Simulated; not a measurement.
**H4OSi: active-space calculation**

Wanted for H4OSi: an active-space calculation. SMILES: O[SiH3].

All numbers are computed with an electronic-structure code through its Python package. Level of theory: CASSCF/6-31G*.

**1. Starting point**

Bond lengths: O1–Si2 1.625 Å, O1–H3 0.952 Å, Si2–H4 1.464 Å, Si2–H5 1.454 Å, Si2–H6 1.464 Å. Angles: O1–Si2–H4 110.3°, O1–Si2–H5 101.6°, O1–Si2–H6 110.3°, H4–Si2–H5 112.8°, H4–Si2–H6 108.8°, H5–Si2–H6 112.9°, Si2–O1–H3 122.3°.

The script holds or builds the structure itself.

**2. The code**

The input, h4osi.py:

```python
"""Active-space calculation on H4OSi."""

import dft as az

geometry_ang = [
    ("O", [0.60987, -0.98223, 0.39855]),
    ("Si", [-0.0571, 0.37443, -0.19755]),
    ("H", [0.10661, -1.62242, 0.89184]),
    ("H", [-1.13174, 0.04363, -1.13493]),
    ("H", [1.08415, 1.00003, -0.84517]),
    ("H", [-0.61179, 1.18655, 0.88727]),
]
molecule = az.Crystal.molecule()
for symbol, xyz in geometry_ang:
    molecule = molecule.atom(symbol, xyz)

calculation = (
    molecule.calculation()
    .basis(gaussian="6-31G*")
    .scf(lower_state_search="off")
    .correlation(active_electrons=2, active_orbitals=3)
)
for method in [None]:
    summary = (calculation if method is None else calculation.correlation(method)).run().report
    space = summary["configurations"]
    state = space["states"][0]
    print(method or "casscf", f"total {summary['free_energy_ev'] / 27.211386246:.6f} Ha, active-space state {state['energy']['hartree']:.6f} Ha, mean field {summary['reference_energy_ev'] / 27.211386246:.6f} Ha")
    print("  determinants", state["n_determinants"], " natural occupations", [round(n, 3) for n in space["natural_occupations"]])
print("effectively unpaired electrons, sum of min(n, 2 - n):", round(sum(min(n, 2 - n) for n in space["natural_occupations"]), 3))
```

**3. The input behind the calls**

The package turns the script's settings into the engine's input:

```yaml
crystal:
  periodic: [false, false, false]
  atoms:
    - { symbol: O, position_ang: [0.60987, -0.98223, 0.39855] }
    - { symbol: Si, position_ang: [-0.0571, 0.37443, -0.19755] }
    - { symbol: H, position_ang: [0.10661, -1.62242, 0.89184] }
    - { symbol: H, position_ang: [-1.13174, 0.04363, -1.13493] }
    - { symbol: H, position_ang: [1.08415, 1.00003, -0.84517] }
    - { symbol: H, position_ang: [-0.61179, 1.18655, 0.88727] }
basis:
  gaussian:
    orbitals: "6-31G*"
correlation:
  active_space:
    window:
      electrons: 2
      orbitals: 3
scf:
  lower_state_search: "off"
```

**4. The run**

The run is started by

```
> python h4osi.py
```

Standard output:

```text
casscf total -366.145584 Ha, active-space state -366.145584 Ha, mean field -366.128323 Ha
  determinants 9  natural occupations [1.979, 0.016, 0.005]
effectively unpaired electrons, sum of min(n, 2 - n): 0.043
```

Wall time 1 s (1 thread of Arm Neoverse V1, shared host); peak memory 0.14 GiB.

**5. The run's own record**

From the engine's report, whether the script printed it or not:

| item | value |
| --- | --- |
| SCF cycles in all | 11 |
| orbitals | 42 |
| total energy (eV) | -9963.32892 |

**6. Summary of results**

| quantity | value |
| --- | --- |
| total energy | -9963.3289 eV |
| natural occupations | 1.979, 0.016, 0.005 |

In words: The natural occupations stay near whole numbers, so one determinant describes the state well. The geometry is a force-field or estimated start, not a minimum of this method, and the basis set is short of its limit. The active space starts as a window about the frontier orbitals and is then optimised, not chosen by chemistry.
